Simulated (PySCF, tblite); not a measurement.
# C₃H₄O₂, a complex of two parts: NMR shifts, interaction energy, infrared bands, spin-spin couplings and core binding energies, part 3 of 3

tblite 0.8.0 and PySCF 2.14.0. Atoms count from 0, parts from 1. Earlier steps stand in the parts before.

## 8. Indirect couplings: B3LYP/pcJ-1

Job settings and geometry (Å):

```
{"job": {"kind": "j", "xc": "B3LYP", "basis": "pcJ-1"}, "charge": 0, "multiplicity": 1, "parts": [{"atoms": "0-3", "charge": 0, "multiplicity": 1}, {"atoms": "4-8", "charge": 0, "multiplicity": 1}]}
C      0.494420    -0.312236     0.061231
C     -0.612689     0.150067     0.220607
H      1.471993    -0.728915    -0.097734
H     -1.582689     0.580223     0.403228
O      0.248723     1.227418     3.059828
C     -0.909379     1.818995     3.314379
O     -1.858946     1.842347     2.578020
H      0.210623     0.811562     2.174935
H     -0.887123     2.297869     4.312338
```

With the program's defaults for keys left out, this is: B3LYP/pcJ-1 indirect spin-spin coupling, non-relativistic, gas phase.

Output:

```text
coarse grid: 7912 points
cycle   1  E = -266.8836788039  dE =  6.141e-01  |g| = 9.838e-01  |ddm| = 2.503e+00
cycle   2  E = -266.4799678582  dE =  4.037e-01  |g| = 1.779e+00  |ddm| = 1.572e+00
cycle   3  E = -267.0344560211  dE = -5.545e-01  |g| = 3.544e-01  |ddm| = 1.188e+00
cycle   4  E = -267.0560598205  dE = -2.160e-02  |g| = 1.048e-01  |ddm| = 2.333e-01
cycle   5  E = -267.0576892972  dE = -1.629e-03  |g| = 3.123e-02  |ddm| = 6.048e-02
cycle   6  E = -267.0578675501  dE = -1.783e-04  |g| = 1.374e-02  |ddm| = 2.342e-02
cycle   7  E = -267.0579099346  dE = -4.238e-05  |g| = 4.503e-03  |ddm| = 9.519e-03
cycle   8  E = -267.0579145968  dE = -4.662e-06  |g| = 4.500e-04  |ddm| = 2.650e-03
final grid: 77528 points
cycle   9  E = -267.1172840242  dE = -1.285e-04  |g| = 4.980e-03  |ddm| = 1.430e-02
cycle  10  E = -267.1172780087  dE =  6.015e-06  |g| = 7.314e-03  |ddm| = 5.926e-03
cycle  11  E = -267.1172871796  dE = -9.171e-06  |g| = 1.942e-03  |ddm| = 4.542e-03
cycle  12  E = -267.1172877803  dE = -6.006e-07  |g| = 7.477e-04  |ddm| = 1.405e-03
cycle  13  E = -267.1172878783  dE = -9.797e-08  |g| = 2.353e-04  |ddm| = 4.375e-04
cycle  14  E = -267.1172878889  dE = -1.061e-08  |g| = 4.890e-05  |ddm| = 1.385e-04
cycle  15  E = -267.1172878894  dE = -5.061e-10  |g| = 2.033e-05  |ddm| = 3.720e-05
converged SCF energy = -267.1172878894

Indirect spin-spin couplings (Hz)
  i      j    bonds     total        FC       PSO       DSO        SD
  0 C    1 C    1    200.186   180.046     7.974     0.037    12.129
  0 C    2 H    1    274.125   274.135    -1.074     0.358     0.707
  0 C    3 H    2     55.498    50.155     5.719    -1.214     0.838
  0 C    6 O   99     -0.417    -0.419     0.008     0.017    -0.024
  0 C    7 H   99     -0.969    -1.058    -0.940     0.649     0.380
  0 C    8 H   99      0.212     0.247     0.228    -0.275     0.012
  1 C    2 H    2     52.272    46.911     5.766    -1.250     0.845
  1 C    3 H    1    282.485   282.594    -1.331     0.445     0.776
  1 C    4 O   99      0.508     0.473     0.052    -0.012    -0.005
  1 C    5 C   99     -0.453    -0.379    -0.047    -0.004    -0.023
  1 C    6 O   99     -2.879    -2.892     0.016    -0.026     0.023
  1 C    7 H   99     -1.122    -1.069    -0.753     0.861    -0.161
  1 C    8 H   99      1.360     1.389     0.266    -0.278    -0.018
  2 H    3 H    3     11.626    10.055     4.234    -3.263     0.600
  2 H    7 H   99      0.174     0.215    -0.753     0.779    -0.067
  2 H    8 H   99     -0.224    -0.122     0.879    -0.977    -0.005
  3 H    4 O   99      0.771     0.642     0.063     0.022     0.043
  3 H    5 C   99     -0.243    -0.025    -0.112    -0.056    -0.051
  3 H    7 H   99     -0.349    -0.597    -1.635     1.800     0.083
  4 O    5 C    1     34.876    26.993     7.682    -0.113     0.314
  4 O    6 O    2     -7.823    -0.348    -8.661    -0.045     1.231
  4 O    7 H    1    -76.396   -67.695    -8.403    -0.369     0.071
  4 O    8 H    2    -41.570   -42.425     0.620     0.194     0.041
  5 C    6 O    1     28.327    16.936    13.926    -0.074    -2.462
  5 C    7 H    2     -6.983    -5.221    -1.052    -0.556    -0.153
  5 C    8 H    1    226.959   226.109    -0.749     1.167     0.432
  6 O    7 H    3      1.268    -1.678     2.371     0.045     0.532
  6 O    8 H    2    -10.127   -11.405     1.147     0.433    -0.302
  7 H    8 H    3     15.544    15.914     4.340    -4.695    -0.015

== part 1 alone, relaxed ==
coarse grid: 3416 points
cycle   1  E = -77.2946981222  dE =  8.524e-02  |g| = 3.217e-01  |ddm| = 1.723e+00
cycle   2  E = -77.2978120516  dE = -3.114e-03  |g| = 2.977e-01  |ddm| = 5.038e-01
cycle   3  E = -77.3207167063  dE = -2.290e-02  |g| = 1.326e-02  |ddm| = 2.061e-01
cycle   4  E = -77.3207559665  dE = -3.926e-05  |g| = 1.723e-03  |ddm| = 1.044e-02
cycle   5  E = -77.3207565495  dE = -5.830e-07  |g| = 1.470e-04  |ddm| = 1.493e-03
final grid: 33160 points
cycle   6  E = -77.3389540994  dE = -3.349e-05  |g| = 2.412e-03  |ddm| = 1.173e-02
cycle   7  E = -77.3389542634  dE = -1.640e-07  |g| = 2.183e-03  |ddm| = 3.127e-03
cycle   8  E = -77.3389554902  dE = -1.227e-06  |g| = 3.863e-04  |ddm| = 1.587e-03
cycle   9  E = -77.3389554594  dE =  3.079e-08  |g| = 5.166e-04  |ddm| = 4.859e-04
cycle  10  E = -77.3389555265  dE = -6.713e-08  |g| = 5.785e-06  |ddm| = 2.853e-04
cycle  11  E = -77.3389555265  dE = -4.704e-12  |g| = 6.620e-07  |ddm| = 2.607e-06
converged SCF energy = -77.3389555265

Indirect spin-spin couplings (Hz)
  i      j    bonds     total        FC       PSO       DSO        SD
  0 C    1 C    1    213.581   192.025     8.861     0.017    12.678
  0 C    2 H    1    273.489   273.477    -0.996     0.305     0.703
  0 C    3 H    2     53.791    48.367     5.910    -1.313     0.827
  1 C    2 H    2     53.791    48.367     5.909    -1.312     0.827
  1 C    3 H    1    273.484   273.473    -0.996     0.305     0.703
  2 H    3 H    3     11.489     9.879     4.462    -3.482     0.631

== part 2 alone, relaxed ==
coarse grid: 4504 points
cycle   1  E = -189.5737384871  dE =  5.230e-01  |g| = 9.440e-01  |ddm| = 1.786e+00
cycle   2  E = -189.1432874012  dE =  4.305e-01  |g| = 1.793e+00  |ddm| = 1.505e+00
cycle   3  E = -189.7104840254  dE = -5.672e-01  |g| = 3.333e-01  |ddm| = 1.147e+00
cycle   4  E = -189.7290314732  dE = -1.855e-02  |g| = 9.247e-02  |ddm| = 2.101e-01
cycle   5  E = -189.7303676099  dE = -1.336e-03  |g| = 1.703e-02  |ddm| = 4.641e-02
cycle   6  E = -189.7304260805  dE = -5.847e-05  |g| = 4.384e-03  |ddm| = 1.251e-02
cycle   7  E = -189.7304297885  dE = -3.708e-06  |g| = 6.776e-04  |ddm| = 2.952e-03
final grid: 44368 points
cycle   8  E = -189.7716501884  dE = -9.397e-05  |g| = 4.374e-03  |ddm| = 7.213e-03
cycle   9  E = -189.7716427222  dE =  7.466e-06  |g| = 7.537e-03  |ddm| = 5.219e-03
cycle  10  E = -189.7716524536  dE = -9.731e-06  |g| = 1.321e-03  |ddm| = 4.228e-03
cycle  11  E = -189.7716527084  dE = -2.548e-07  |g| = 5.772e-04  |ddm| = 9.431e-04
cycle  12  E = -189.7716527668  dE = -5.844e-08  |g| = 1.164e-04  |ddm| = 2.879e-04
cycle  13  E = -189.7716527691  dE = -2.244e-09  |g| = 1.003e-05  |ddm| = 6.885e-05
cycle  14  E = -189.7716527691  dE = -1.791e-11  |g| = 1.629e-06  |ddm| = 7.581e-06
converged SCF energy = -189.7716527691

Indirect spin-spin couplings (Hz)
  i      j    bonds     total        FC       PSO       DSO        SD
  0 O    1 C    1     36.136    28.774     7.185    -0.106     0.282
  0 O    2 O    2     -7.380    -0.361    -8.233    -0.048     1.262
  0 O    3 H    1    -73.957   -63.545   -10.104    -0.297    -0.011
  0 O    4 H    2    -45.858   -46.647     0.536     0.204     0.049
  1 C    2 O    1     28.039    16.984    13.904    -0.064    -2.786
  1 C    3 H    2     -7.276    -5.521    -0.986    -0.628    -0.142
  1 C    4 H    1    230.155   229.291    -0.713     1.137     0.439
  2 O    3 H    3      1.958    -1.376     2.654     0.082     0.598
  2 O    4 H    2     -9.360   -10.569     1.074     0.460    -0.325
  3 H    4 H    3     16.002    16.441     4.540    -4.964    -0.014
```

Wall time 47 s (1 thread of Arm Neoverse V1, shared host); peak memory 0.76 GiB.

Beyond four bonds or across contacts, the largest of 1 Hz or more: C1–O6 -2.9 Hz, C1–H8 1.4 Hz, C1–H7 -1.1 Hz.

A choice of the couplings up to four bonds, sorted by the number of bonds; isotopes 13C, 1H, 17O:

| pair | bonds | J (Hz) | Fermi contact (Hz) | dihedral (°) |
| --- | --- | --- | --- | --- |
| C1–H3 | 1 | 282.5 | 282.6 | – |
| C0–H2 | 1 | 274.1 | 274.1 | – |
| C5–H8 | 1 | 227.0 | 226.1 | – |
| C0–C1 | 1 | 200.2 | 180.0 | – |
| O4–H7 | 1 | -76.4 | -67.7 | – |
| O4–C5 | 1 | 34.9 | 27.0 | – |
| C5–O6 | 1 | 28.3 | 16.9 | – |
| C0–H3 | 2 | 55.5 | 50.2 | – |
| C1–H2 | 2 | 52.3 | 46.9 | – |
| O4–H8 | 2 | -41.6 | -42.4 | – |
| O6–H8 | 2 | -10.1 | -11.4 | – |
| O4–O6 | 2 | -7.8 | -0.3 | – |
| C5–H7 | 2 | -7.0 | -5.2 | – |
| H7–H8 | 3 | 15.5 | 15.9 | -180 |
| H2–H3 | 3 | 11.6 | 10.1 | – |
| O6–H7 | 3 | 1.3 | -1.7 | 0 |

Quadrupole couplings from the field gradients of the same density:

| atom | isotope | eQq/h (MHz) | η |
| --- | --- | --- | --- |
| O6 | 17O | 9.568 | 0.21 |
| O4 | 17O | -8.738 | 0.39 |

Against the parts alone, each relaxed by itself:

| pair | alone (Hz) | in the cluster | change (Hz) |
| --- | --- | --- | --- |
| C0–C1 | 213.6 | 200.2 | -13.4 |
| C1–H3 | 273.5 | 282.5 | +9.0 |
| O4–H8 | -45.9 | -41.6 | +4.3 |
| C5–H8 | 230.2 | 227.0 | -3.2 |
| O4–H7 | -74.0 | -76.4 | -2.4 |
| C0–H3 | 53.8 | 55.5 | +1.7 |

## 9. Core-electron binding energies: SCAN, X2C

Same as in step 8 but for these lines:

```diff
@@ -1,2 +1,2 @@
-{"job": {"kind": "j", "xc": "B3LYP", "basis": "pcJ-1"}, "charge": 0, "multiplicity": 1, "parts": [{"atoms": "0-3", "charge": 0, "multiplicity": 1}, {"atoms": "4-8", "charge": 0, "multiplicity": 1}]}
+{"job": {"kind": "xps", "holes": 3}, "charge": 0, "multiplicity": 1, "parts": [{"atoms": "0-3", "charge": 0, "multiplicity": 1}, {"atoms": "4-8", "charge": 0, "multiplicity": 1}]}
 C      0.494420    -0.312236     0.061231
```

With the program's defaults for keys left out, this is: delta-SCF UKS SCAN, pcX-2 on the ionised atom, pcseg-1 elsewhere, spin-free X2C.

Output:

```text
ground state, core basis on atom 0 (C), 121 functions
  cycle   1  E = -266.94933710  |g| = 8.58e-01
  cycle   2  E = -266.51705956  |g| = 1.68e+00
  cycle   3  E = -267.05770169  |g| = 4.27e-01
  cycle   4  E = -267.09325039  |g| = 1.06e-01
  cycle   5  E = -267.09498898  |g| = 4.26e-02
  cycle   6  E = -267.09528008  |g| = 2.66e-02
  cycle   7  E = -267.09545943  |g| = 6.28e-03
  cycle   8  E = -267.09546919  |g| = 7.98e-04
  cycle   9  E = -267.09546894  |g| = 2.50e-04
  E(ground) = -267.10734133 Eh
hole in C 1s of atom 0
  cycle   1  E = -255.82339834  |g| = 1.50e+00
  cycle   2  E = -249.92762174  |g| = 2.72e+00
  cycle   3  E = -252.86482877  |g| = 1.77e+00
  cycle   4  E = -256.26496189  |g| = 5.12e-01
  cycle   5  E = -256.20942571  |g| = 6.36e-01
  cycle   6  E = -256.37528744  |g| = 1.24e-01
  cycle   7  E = -256.38125305  |g| = 5.22e-02
  cycle   8  E = -256.38234598  |g| = 3.40e-02
  cycle   9  E = -256.38297452  |g| = 1.61e-02
  cycle  10  E = -256.38331559  |g| = 6.85e-03
  cycle  11  E = -256.38340896  |g| = 3.44e-03
  cycle  12  E = -256.38344449  |g| = 1.35e-03
  cycle  13  E = -256.38344783  |g| = 3.47e-04
  E(ion) = -256.39438753 Eh   <S^2> = 0.8562   hole on atom = 1.000   binding energy = 291.514 eV
ground state, core basis on atom 1 (C), 121 functions
  cycle   1  E = -267.09514652  |g| = 6.60e-02
  cycle   2  E = -267.09275796  |g| = 1.01e-01
  cycle   3  E = -267.09501357  |g| = 4.21e-02
  cycle   4  E = -267.09548296  |g| = 5.80e-03
  cycle   5  E = -267.09548902  |g| = 1.31e-03
  cycle   6  E = -267.09548990  |g| = 1.96e-04
  E(ground) = -267.10747518 Eh
hole in C 1s of atom 1
  cycle   1  E = -255.82464899  |g| = 1.50e+00
  cycle   2  E = -249.92601572  |g| = 2.70e+00
  cycle   3  E = -252.78069479  |g| = 1.81e+00
  cycle   4  E = -256.25475493  |g| = 5.20e-01
  cycle   5  E = -256.21885022  |g| = 6.14e-01
  cycle   6  E = -256.37060199  |g| = 1.48e-01
  cycle   7  E = -256.37902754  |g| = 5.64e-02
  cycle   8  E = -256.38062261  |g| = 3.70e-02
  cycle   9  E = -256.38132107  |g| = 2.25e-02
  cycle  10  E = -256.38180759  |g| = 8.87e-03
  cycle  11  E = -256.38191673  |g| = 4.29e-03
  cycle  12  E = -256.38197223  |g| = 1.94e-03
  cycle  13  E = -256.38197913  |g| = 5.45e-04
  cycle  14  E = -256.38198011  |g| = 1.69e-04
  E(ion) = -256.39283877 Eh   <S^2> = 0.8714   hole on atom = 1.000   binding energy = 291.560 eV
ground state, core basis on atom 4 (O), 121 functions
  cycle   1  E = -267.11980451  |g| = 9.92e-02
  cycle   2  E = -267.11819929  |g| = 9.71e-02
  cycle   3  E = -267.11877825  |g| = 7.94e-02
  cycle   4  E = -267.12009096  |g| = 1.78e-02
  cycle   5  E = -267.12015155  |g| = 2.20e-03
  cycle   6  E = -267.12015152  |g| = 1.46e-03
  cycle   7  E = -267.12015336  |g| = 2.13e-04
  E(ground) = -267.12933622 Eh
hole in O 1s of atom 4
  cycle   1  E = -246.46251873  |g| = 2.22e+00
  cycle   2  E = -245.00202663  |g| = 2.71e+00
  cycle   3  E = -246.82949316  |g| = 1.01e+00
  cycle   4  E = -247.04136000  |g| = 7.66e-01
  cycle   5  E = -247.25678646  |g| = 1.58e-01
  cycle   6  E = -247.26720033  |g| = 7.14e-02
  cycle   7  E = -247.26869558  |g| = 4.92e-02
  cycle   8  E = -247.26999911  |g| = 7.06e-03
  cycle   9  E = -247.27002658  |g| = 1.42e-03
  cycle  10  E = -247.27002896  |g| = 6.35e-04
  cycle  11  E = -247.27002771  |g| = 2.68e-04
  E(ion) = -247.27988119 Eh   <S^2> = 0.7627   hole on atom = 1.000   binding energy = 540.131 eV

== part 1 alone, relaxed ==
ground state, core basis on atom 0 (C), 69 functions
  cycle   1  E = -77.28463839  |g| = 3.71e-01
  cycle   2  E = -77.27974910  |g| = 3.87e-01
  cycle   3  E = -77.32041773  |g| = 1.92e-02
  cycle   4  E = -77.32019429  |g| = 3.48e-02
  cycle   5  E = -77.32052116  |g| = 1.46e-03
  cycle   6  E = -77.32052110  |g| = 3.51e-04
  E(ground) = -77.32177756 Eh
hole in C 1s of atom 0
  cycle   1  E = -66.06690259  |g| = 1.50e+00
  cycle   2  E = -65.23298476  |g| = 1.85e+00
  cycle   3  E = -66.22639489  |g| = 9.18e-01
  cycle   4  E = -66.58371601  |g| = 2.44e-01
  cycle   5  E = -66.61587863  |g| = 3.97e-02
  cycle   6  E = -66.61719151  |g| = 1.35e-02
  cycle   7  E = -66.61767826  |g| = 9.09e-03
  cycle   8  E = -66.61800779  |g| = 5.66e-03
  cycle   9  E = -66.61808065  |g| = 1.47e-03
  cycle  10  E = -66.61808398  |g| = 4.21e-04
  E(ion) = -66.61838846 Eh   <S^2> = 0.8636   hole on atom = 1.000   binding energy = 291.254 eV
ground state, core basis on atom 1 (C), 69 functions
  cycle   1  E = -77.32017064  |g| = 6.63e-02
  cycle   2  E = -77.31767004  |g| = 1.03e-01
  cycle   3  E = -77.32004744  |g| = 4.19e-02
  cycle   4  E = -77.32052042  |g| = 1.59e-03
  cycle   5  E = -77.32052152  |g| = 3.63e-04
  E(ground) = -77.32178202 Eh
hole in C 1s of atom 1
  cycle   1  E = -66.06696746  |g| = 1.50e+00
  cycle   2  E = -65.23350991  |g| = 1.85e+00
  cycle   3  E = -66.22598013  |g| = 9.18e-01
  cycle   4  E = -66.58375662  |g| = 2.44e-01
  cycle   5  E = -66.61588137  |g| = 3.97e-02
  cycle   6  E = -66.61719329  |g| = 1.35e-02
  cycle   7  E = -66.61767979  |g| = 9.09e-03
  cycle   8  E = -66.61800961  |g| = 5.66e-03
  cycle   9  E = -66.61808245  |g| = 1.47e-03
  cycle  10  E = -66.61808555  |g| = 4.21e-04
  E(ion) = -66.61839007 Eh   <S^2> = 0.8636   hole on atom = 1.000   binding energy = 291.254 eV

== part 2 alone, relaxed ==
ground state, core basis on atom 0 (O), 83 functions
  cycle   1  E = -189.68372784  |g| = 8.70e-01
  cycle   2  E = -189.24622815  |g| = 1.72e+00
  cycle   3  E = -189.79039595  |g| = 3.88e-01
  cycle   4  E = -189.81750024  |g| = 9.66e-02
  cycle   5  E = -189.81905423  |g| = 2.22e-02
  cycle   6  E = -189.81916856  |g| = 5.46e-03
  cycle   7  E = -189.81917500  |g| = 8.89e-04
  cycle   8  E = -189.81917572  |g| = 1.27e-04
  E(ground) = -189.82414725 Eh
hole in O 1s of atom 0
  cycle   1  E = -169.15114537  |g| = 2.22e+00
  cycle   2  E = -168.23608574  |g| = 2.47e+00
  cycle   3  E = -169.51550499  |g| = 1.03e+00
  cycle   4  E = -169.79755621  |g| = 6.24e-01
  cycle   5  E = -169.94399818  |g| = 6.89e-02
  cycle   6  E = -169.94549603  |g| = 2.29e-02
  cycle   7  E = -169.94572712  |g| = 5.19e-03
  cycle   8  E = -169.94574049  |g| = 1.14e-03
  cycle   9  E = -169.94574261  |g| = 4.21e-04
  E(ion) = -169.95152024 Eh   <S^2> = 0.7630   hole on atom = 1.000   binding energy = 540.762 eV
```

It took 21 s on 1 thread of Arm Neoverse V1, shared host; peak memory 0.39 GiB.

The holes in one table. −ε is the ground-state orbital energy:

| hole | stands for | environment | ΔSCF (eV) | −ε (eV) | ⟨S²⟩ |
| --- | --- | --- | --- | --- | --- |
| C1s on C0 | C0 | carbon bonded to C, H | 291.51 (doubtful) | 274.4 | 0.856 |
| C1s on C1 | C1 | carbon bonded to C, H | 291.56 (doubtful) | 274.3 | 0.871 |
| O1s on O4 | O4 | oxygen bonded to C, H | 540.13 | 518.1 | 0.763 |

Doubtful: the ion did not converge, its hole moved, or its ⟨S²⟩ is well above 0.75.

Against the parts alone, each relaxed by itself:

| hole | alone (eV) | in the cluster | change (eV) |
| --- | --- | --- | --- |
| O1s on O4 | 540.76 | 540.13 | -0.63 |

## 10. Comparing the runs

Energies in kcal/mol, with wall time:

| run | counterpoise | BSSE | electrostatic | Pauli | orbital | dispersion | time |
| --- | --- | --- | --- | --- | --- | --- | --- |
| wB97M-D3(BJ)/def2-TZVPD | -5.42 | 0.09 | -8.47 | 8.64 | -4.11 | -1.58 | 61 s |
| PBE0-D3(BJ)/def2-TZVPD | -5.72 | 0.08 | -8.26 | 8.06 | -4.49 | -1.11 | 27 s |

## 11. Results

The summary covers parts 1 to 3.

```
                                                    quantity                                                                                   value
                                   binding energy (GFN2-xTB)                                                                          -4.26 kcal/mol
                        rotational constants (main isotopes)                                                                   10.20, 2.50, 2.01 GHz
                       shieldings of C, H, O (PBE0/pcSseg-2)  C5 13.5, C1 98.8, C0 105.1, H7 22.1, H8 23.4, H3 28.7, H2 29.6, O6 -100.1 ppm and more
                             largest proton shift on binding                                                                           H7, +3.17 ppm
  interaction energy, counterpoise (wB97M-D3(BJ)/def2-TZVPD)                                                                          -5.42 kcal/mol
                                         superposition error                                                                           0.09 kcal/mol
                           binding energy (with deformation)                                                                          -5.07 kcal/mol
      strongest single infrared mode (PBE0-D3(BJ)/def2-SVPD)                                                                               3603 cm⁻¹
                 largest coupling of the table (B3LYP/pcJ-1)                                                                 ¹J(C,H) C1–H3, 282.5 Hz
O1s binding energies, SCAN/pcX-2 (standing for 1 of 2 atoms)                                                                            O4 540.13 eV
 range of the interaction energy over the runs of this table                                                                 -5.72 to -5.42 kcal/mol
```

**Reading.** In the structure that the search hands on, at its xTB geometry, the leading contact, judged by the atoms' radii, is C1···H7 (inside the van der Waals sum, 2.16 Å). A later relaxation moves these distances. The start of the PBE0/def2-SVPD relaxation was shaken at random by about 0.01 Å, so part of the energy gained, and of the first lengths quoted, undoes that. Over 7 steps the energy fell by 0.231 eV; of the close pairs, C0–H2 changed most, 1.007 to 1.074 Å. At PBE0/pcSseg-2: The widest tensor belongs to O6: span 625 ppm, with a paramagnetic part of -508 ppm. On binding (GIAO PBE0/pcSseg-2 NMR shielding, non-relativistic, gas phase), H7 moves most among the protons, 3.17 ppm downfield. Of the attraction, electrostatic 60 %, orbital 29 %, dispersion 11 %; Pauli repulsion takes back 8.64 kcal/mol. No mode is imaginary at PBE0-D3(BJ)/def2-SVPD; the softest lies at 76 cm⁻¹. In the run at B3LYP/pcJ-1, the largest coupling of the table is C1–H3, 282.5 Hz, of which the Fermi-contact term gives 282.6 Hz. Binding moves the O1s level of O4 by -0.63 eV. The interaction energy runs from -5.72 (PBE0-D3(BJ)/def2-TZVPD) to -5.42 kcal/mol (wB97M-D3(BJ)/def2-TZVPD).
